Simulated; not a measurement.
A run for the program: R-CCSD(T)/aug-cc-pVDZ on C3H6O (SMILES CC(C)=O) with ghost functions, monomers drawn apart or pushed together.

Input:
```yaml
crystal:
  periodic: [false, false, false]
  atoms:
    - {symbol: C, position_ang: [0.80483053, -0.04596755, 7.16769682]}
    - {symbol: C, position_ang: [0.61523085, 0.25310690, 5.69739799]}
    - {symbol: C, position_ang: [0.67726238, 1.70886707, 5.29302446]}
    - {symbol: O, position_ang: [0.42385835, -0.62671448, 4.88985819]}
    - {symbol: H, position_ang: [1.79623694, 0.28329177, 7.48970346]}
    - {symbol: H, position_ang: [0.07746422, 0.50894192, 7.76533576]}
    - {symbol: H, position_ang: [0.69688382, -1.11252689, 7.34939535]}
    - {symbol: H, position_ang: [0.57918766, 1.80498219, 4.21463602]}
    - {symbol: H, position_ang: [-0.12486588, 2.26515560, 5.78517050]}
    - {symbol: H, position_ang: [1.61905063, 2.15480201, 5.62207289]}
basis:
  gaussian:
    orbitals: aug-cc-pVDZ
    ghost_atoms:
      - {symbol: H, position_ang: [-0.34819692, -0.23171982, -0.37029810]}
      - {symbol: H, position_ang: [-0.25523136, -0.43205205, 0.34241316]}
magnetization: {spin_polarized: false}
correlation: {method: ccsd_t, electrons: outside_noble_gas}
scf: {lower_state_search: off}
```

It printed:

```
WARN dft: RAYON_NUM_THREADS=2 ignored (pool sized by the plan → 2); use --threads N
Functional definition: HF
these checks for a lower state are left out or cut short: stability, starts, cluster_reference, orbital_swaps, neighbouring_geometries, increment
integrals: 0.55 GiB planned
1603 factors; integrals over basis functions are off by at most 9.4e-4 eV
mean field: 0.51 GiB planned
mean field evaluation 1: about -5220.2561 eV, gradient 4.0e1 eV
mean field evaluation 2: about -5220.2574 eV, gradient 4.0e1 eV
mean field evaluation 4: about -5224.1857 eV, gradient 5.4e0 eV
mean field evaluation 8: about -5224.2822 eV, gradient 4.5e-1 eV
mean field -5224.28389567 eV, -191.9888920192 hartree, gradient 2.6e-6 eV, S^2 0.000000; 0 other end points of the search recorded, 0 dependent functions left out
4 core orbitals not correlated
reference -5224.28389567 eV, -191.9888920192 hartree; 12, 12 occupied and 148, 148 virtual orbitals, 1603 factors
second order -17.03750800 eV of doubles, -0.00000000 eV of singles
coupled cluster: 1.62 GiB planned
cycle   1  -17.50025244 eV  change   -4.6e-1 eV  update   1.0e-1
cycle   2  -17.96761052 eV  change   -4.7e-1 eV  update   3.2e-2
cycle   3  -18.10218569 eV  change   -1.3e-1 eV  update   1.7e-2
cycle   4  -18.09805064 eV  change    4.1e-3 eV  update   4.4e-3
cycle   5  -18.09734110 eV  change    7.1e-4 eV  update   2.0e-3
cycle   6  -18.09783220 eV  change   -4.9e-4 eV  update   6.6e-4
cycle   7  -18.09765281 eV  change    1.8e-4 eV  update   2.5e-4
cycle   8  -18.09758894 eV  change    6.4e-5 eV  update   8.9e-5
cycle   9  -18.09761131 eV  change   -2.2e-5 eV  update   3.4e-5
cycle  10  -18.09762580 eV  change   -1.4e-5 eV  update   1.1e-5
perturbative correction -0.63514616 eV, -0.0233411908 hartree
Total energy: -5243.01666763 eV, -192.6773086912 hartree
Checks for a lower state left out: stability, starts, cluster_reference, orbital_swaps, neighbouring_geometries, increment
```

The calculation finished and met its thresholds.

Cost: very roughly 60 core-seconds.
